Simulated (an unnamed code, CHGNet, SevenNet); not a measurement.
SrMoO4 (I4₁/a, No. 88): properties by level of theory

```tsv
level (code)	lattice parameter a (Å)	c axis length (Å)
CHGNet 0.3.0 (CHGNet)	5.489	___
SevenNet-0 (SevenNet)	___	12.225
LDA (unnamed code)	5.317	11.640
r²SCAN (unnamed code)	___	___
r²SCAN-D4 (unnamed code)	___	___
r²SCAN+rVV10 (unnamed code)	___	11.894
```

### Question
What belongs in the gaps?

### Answer

- CHGNet 0.3.0 (CHGNet), c axis length (Å): 12.155
- SevenNet-0 (SevenNet), lattice parameter a (Å): 5.482
- r²SCAN (unnamed code), lattice parameter a (Å): 5.410
- r²SCAN (unnamed code), c axis length (Å): 11.991
- r²SCAN-D4 (unnamed code), lattice parameter a (Å): 5.395
- r²SCAN-D4 (unnamed code), c axis length (Å): 11.936
- r²SCAN+rVV10 (unnamed code), lattice parameter a (Å): 5.384

The unnamed code's density-functional and Hartree–Fock values are scalar-relativistic unless marked +SOC, with PAW data made under PBE.

The computed numbers hold no vibrational or temperature effects.
